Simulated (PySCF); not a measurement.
First hyperpolarisability: `InChI=1S/C5H7N/c6-4-3-5-1-2-5/h5H,1-3H2`

Geometry:
| atom | x (Å) | y (Å) | z (Å) |
| --- | --- | --- | --- |
| N1 | -2.637 | 1.486 | -1.279 |
| C2 | -2.007 | 0.681 | -0.755 |
| C3 | -1.198 | -0.340 | -0.102 |
| C4 | 0.268 | -0.215 | -0.436 |
| C5 | 1.115 | 0.748 | 0.330 |
| C6 | 1.276 | -0.727 | 0.544 |
| H7 | -1.584 | -1.321 | -0.396 |
| H8 | -1.345 | -0.252 | 0.979 |
| H9 | 0.499 | -0.340 | -1.488 |
| H10 | 1.893 | 1.280 | -0.202 |
| H11 | 0.635 | 1.324 | 1.112 |
| H12 | 0.909 | -1.147 | 1.472 |
| H13 | 2.164 | -1.209 | 0.156 |

Method used: quadratic response CAM-B3LYP/def2-TZVPD first hyperpolarisability, Taylor convention, gas phase in PySCF. Geometry: PBE0-D3(BJ)/def2-TZVP.

(1) Give β for the processes computed.

(2) Which lowest excitations, dipole and polarisabilities go with it?

Answers

(1) In 10⁻³⁰ esu, Taylor convention; the vector part is βᵢ = ⅓ Σⱼ (βᵢⱼⱼ + βⱼᵢⱼ + βⱼⱼᵢ); β∥ is 3/5 of the vector part along the dipole, the dipole points from − to +:
```csv
process,λ (nm),β vector norm,β∥,β HRS,depolarisation ratio
"static β(0;0,0)",∞,0.21,0.00,0.11,2.88
"second harmonic β(−2ω;ω,ω)",1907,0.21,0.00,0.11,2.89
"Pockels β(−ω;ω,0)",1907,0.21,0.00,–,–
"second harmonic β(−2ω;ω,ω)",1064,0.23,-0.01,0.12,2.93
"Pockels β(−ω;ω,0)",1064,0.21,0.00,–,–
```

(2) S1 7.72 eV (f = 0.000); S2 7.94 eV (f = 0.007); S3 8.01 eV (f = 0.005); dipole 4.23 D; isotropic α 61.0 au static, 61.2 au at 1907 nm, 61.5 au at 1064 nm, 61.6 au at 953.5 nm, 62.8 au at 532 nm.

Timing: the PySCF run behind this (13 atoms in its input) took 54 s of wall time on one thread of Intel Xeon Platinum 8488C, with a peak memory of 1 GiB. The host was shared with other jobs, which can slow a run.
